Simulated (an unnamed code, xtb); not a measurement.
## C2H4FO+: where a starting geometry ends

The starting geometry of this gas-phase singlet has its atoms placed at random.

```yaml
atoms:
  - { symbol: C, position_ang: [1.1684, 0.4328, 0.0894] }
  - { symbol: C, position_ang: [-0.0245, -0.8403, 0.3085] }
  - { symbol: F, position_ang: [0.8037, -2.0459, -0.1867] }
  - { symbol: O, position_ang: [0.0551, -0.1833, -1.0592] }
  - { symbol: H, position_ang: [1.0769, 0.3795, 1.3769] }
  - { symbol: H, position_ang: [-0.3148, 0.2530, -0.1679] }
  - { symbol: H, position_ang: [1.6892, 0.9807, -0.6446] }
  - { symbol: H, position_ang: [0.1859, 0.2230, -1.8353] }
```

Q: Guess where an optimisation with r2SCAN-D4/def2-SVP ends from this start.

A: It ends as `C=C([OH2+])F`. Distances that change by over a tenth: C1–O4 (1.71 → 2.45 Å), C1–H5 (1.29 → 1.09 Å), O4–H8 (0.89 → 0.98 Å). Contacts that open: C2–H6 (1.23 → 2.10 Å). Contacts that close: C1–C2 (1.76 → 1.31 Å), C2–F3 (1.54 → 1.29 Å).

The energy falls by 13.26 eV over 37 steps:

```tsv
step	E − E(last) (eV)
1	13.261
5	3.563
9	1.094
13	0.064
17	0.028
21	0.028
25	0.021
29	0.006
33	0.001
37	0.000
```

Final geometry (Å):

```xyz
8

C     1.4645    0.2812    0.4643
C     0.5643   -0.5404   -0.0263
F     0.1292   -1.6926    0.3495
O    -0.1513   -0.2482   -1.2941
H     1.9945   -0.0321    1.3683
H    -1.1207   -0.4258   -1.2734
H     1.7030    1.2452    0.0116
H     0.0565    0.6122   -1.7189
```

From the same start GFN2-xTB reaches the same bonding as this run.

From so rough a start the end depends on the optimiser's path, so another program may land elsewhere. The end wasn't checked by frequencies. Run with the unnamed code, 78 s on 1 thread of Arm Neoverse V2, with other jobs on the host.
